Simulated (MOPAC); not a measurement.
# MNDOD run of C4H6O (Cyclobutanone)

Aim: the vertical ionisation energy of C4H6O (Cyclobutanone) at MNDOD, from 2 runs. 

The calculation is run with MOPAC 23.2.5.

4 further runs of the same task are left out: 4 set aside as unsound or not needed.

## (1) Starting point

The species is C4H6O (11 atoms), meant as a singlet with charge 0. As SMILES, `O=C1CCC1`. Geometry: optimised at MNDOD.

Bond lengths: O1–C2 1.212 Å, C2–C3 1.537 Å, C3–C4 1.553 Å, C2–C5 1.537 Å, C4–C5 1.553 Å, C3–H6 1.104 Å, C3–H7 1.104 Å, C4–H8 1.104 Å, C4–H9 1.104 Å, C5–H10 1.104 Å, C5–H11 1.104 Å. Some angles: O1–C2–C3 134.0°, O1–C2–C5 134.0°, C3–C2–C5 92.0°, C2–C3–C4 88.6°, C3–C4–C5 90.8°, C2–C5–C4 88.6°, C2–C3–H6 114.5°, C2–C3–H7 114.6°, C4–C3–H6 115.1°, C4–C3–H7 115.1°.

## (2) Vibrational wavenumbers at MNDOD

The input, mol.mop:

```
MNDOD FORCE THERMO(298,398,100) AUX(PRECISION=9) THREADS=1
frequencies of C4H6O

O     -1.142270 1     1.769227 1    -1.110721 1
C     -0.564007 1     0.866263 1    -0.545066 1
C      0.066947 1     0.709131 1     0.847421 1
C      0.465696 1    -0.740893 1     0.461692 1
C     -0.176273 1    -0.567121 1    -0.941175 1
H     -0.646650 1     0.790826 1     1.686226 1
H      0.913069 1     1.389983 1     1.047305 1
H      1.554178 1    -0.927332 1     0.446694 1
H     -0.001130 1    -1.524520 1     1.084389 1
H      0.527471 1    -0.634331 1    -1.789527 1
H     -1.032287 1    -1.232773 1    -1.150013 1
```

Launch:

```console
$ mopac mol.mop
```

mol.out:

```text
MOPAC v23.2.5
MNDOD CALCULATION RESULTS
[...]
           Empirical Formula: C4 H6 O  =    11 atoms
      MOLECULAR POINT GROUP   :   C2v
[...]
 DIPOLE           X         Y         Z       TOTAL
 POINT-CHG.     1.959    -0.000    -0.000     1.959
 HYBRID         0.442     0.000     0.000     0.442
 SUM            2.401    -0.000    -0.000     2.401
          GRADIENT NORM =   0.03911
[...]
          ZERO POINT ENERGY      61.280 KCAL/MOL
[...]
 FREQUENCY           172.95         C  3 -- C  4         +15.6% (366.3%)      0.0%
[...]
 FREQUENCY           487.55         C  3 -- C  5         +13.8% (110.9%)      0.0%
[...]
 FREQUENCY          3303.22         C  4 -- H  8         +19.7% ( 45.8%)     97.3%
[...]
 FREQUENCY          3346.12         C  4 -- H  8         +35.3% ( 59.1%)     96.7%
[...]
 FREQUENCY          3346.86         C  3 -- H  6         +24.6% ( 49.2%)     96.7%
[...]
 FREQUENCY          3348.98         C  5 -- H 10         +17.7% ( 41.7%)     96.4%
[...]
   TEMP. (K)   PARTITION FUNCTION   H.O.F.    ENTHALPY  HEAT CAPACITY ENTROPY
                                   KCAL/MOL   CAL/MOLE    CAL/K/MOL  CAL/K/MOL
 298.00  VIB.     0.2432D+01                   988.9575     9.3967     5.0845
         ROT.     0.3227D+05                   888.3052     2.9809    23.6123
         INT.     0.7847D+05                  1877.2628    12.3776    28.6968
         TRA.     0.5674D+27                  1480.5087     4.9681    38.6564
         TOT.                      -36.801    3357.7715    17.3457    67.3533
 298.00  VIB.     0.2432D+01                   988.9575     9.3967     5.0845
         ROT.     0.3227D+05                   888.3052     2.9809    23.6123
[...]
           FORCE CONSTANT IN CARTESIAN COORDINATES (Millidynes/A)
    ATOM   CHEMICAL       X               Y               Z
   NUMBER   SYMBOL  FORCE CONSTANT  FORCE CONSTANT  FORCE CONSTANT
      1       O       19.229885        0.952570        0.365207
      2       C       23.221852        6.555516        3.096975
      3       C        6.764780       10.724047        9.059717
      4       C       10.771088        6.724001        9.421034
      5       C        6.764779       10.724048        9.059717
      6       H        0.709873        2.631698        4.251011
      7       H        0.709880        2.632209        4.250493
      8       H        2.664497        0.731570        4.240710
      9       H        2.665554        0.731570        4.239652
     10       H        0.709879        2.631698        4.251004
[...]
 * JOB ENDED NORMALLY *
[...]
```

Wall time 0.1 s (1 thread of Arm Neoverse V1, shared host).

## (3) The doublet cation: the energy at MNDOD

The input, calc.mop:

```
MNDOD CHARGE=1 DISP 1SCF DOUBLET UHF AUX(PRECISION=9) THREADS=1
C4H6O energy

O -1.142270 1 1.769227 1 -1.110721 1
C -0.564007 1 0.866263 1 -0.545066 1
C 0.066947 1 0.709131 1 0.847421 1
C 0.465696 1 -0.740893 1 0.461692 1
C -0.176273 1 -0.567121 1 -0.941175 1
H -0.646650 1 0.790826 1 1.686226 1
H 0.913069 1 1.389983 1 1.047305 1
H 1.554178 1 -0.927332 1 0.446694 1
H -0.001130 1 -1.524520 1 1.084389 1
H 0.527471 1 -0.634331 1 -1.789527 1
H -1.032287 1 -1.232773 1 -1.150013 1
```

Launch:

```console
$ mopac calc.mop
```

calc.out (excerpt; [...] marks lines left out):

```text
MOPAC v23.2.5
MNDOD CALCULATION RESULTS
[...]
           Empirical Formula: C4 H6 O  =    11 atoms
      MOLECULAR POINT GROUP   :   C2v
[...]
     SCF FIELD WAS ACHIEVED
[...]
                              SUM =        189.93243 KCAL/MOL = FINAL HEAT OF FORMATION
          TOTAL ENERGY            =       -908.85243 EV
          ELECTRONIC ENERGY       =      -3020.07339 EV
          CORE-CORE REPULSION     =       2111.22096 EV
          COSMO AREA              =        109.89 SQUARE ANGSTROMS
          COSMO VOLUME            =         94.51 CUBIC ANGSTROMS
          IONIZATION POTENTIAL    =         18.103649 EV
          ALPHA SOMO LUMO (EV)    =        -18.150 -6.953
          BETA  SOMO LUMO (EV)    =        -18.104 -9.076
          NO. OF ALPHA ELECTRONS  =         14
          NO. OF BETA  ELECTRONS  =         13
          MOLECULAR WEIGHT        =         70.0908         POINT GROUP:  C2v
[...]
                             CARTESIAN COORDINATES
   1    O       -1.142270000     1.769227000    -1.110721000
[...]
              NET ATOMIC CHARGES AND DIPOLE CONTRIBUTIONS
  ATOM NO.   TYPE          CHARGE      No. of ELECS.   s-Pop       p-Pop
    1          O           0.176049        5.8240     1.88273     3.94122
    2          C           0.187353        3.8126     1.31119     2.50145
    3          C           0.028071        3.9719     1.24425     2.72768
    4          C          -0.043095        4.0431     1.23611     2.80698
    5          C           0.028076        3.9719     1.24425     2.72767
    6          H           0.113875        0.8861     0.88612
    7          H           0.113896        0.8861     0.88610
    8          H           0.084008        0.9160     0.91599
    9          H           0.083992        0.9160     0.91601
   10          H           0.113891        0.8861     0.88611
   11          H           0.113883        0.8861     0.88612
 DIPOLE           X         Y         Z       TOTAL
 POINT-CHG.     0.244    -0.382     0.239     0.512
 HYBRID        -0.159     0.249    -0.156     0.334
 SUM            0.085    -0.133     0.083     0.178
[...]
                    (S**2)  =    0.771088
[...]
 * JOB ENDED NORMALLY *
[...]
```

Run time: 0.04 s. Hardware: 1 thread of Arm Neoverse V1, shared host.

## (4) Results

At MNDOD:

| quantity | value |
| --- | --- |
| run 2, MNDOD: heat of formation | -36.8 kcal/mol |
| run 2, MNDOD: lowest harmonic wavenumber | 173 cm⁻¹ |
| run 2, MNDOD: highest harmonic wavenumber | 3349 cm⁻¹ |
| run 2, MNDOD: zero-point energy | 256.4 kJ/mol |
| doublet cation: total energy | -33.39971 Eh |
| doublet cation: HOMO energy (over α and β) | -18.10 eV |
| doublet cation: LUMO energy (over α and β) | -9.08 eV |
| doublet cation: heat of formation | 189.9 kcal/mol |
| doublet cation: ⟨S²⟩ | 0.771 |
| vertical ionisation energy (to the doublet cation) | 9.832 eV |

What this shows: Removing an electron at fixed nuclei costs 9.83 eV (227 kcal/mol). All 27 modes (run 2, MNDOD) are real, so the shape is a minimum at this level.
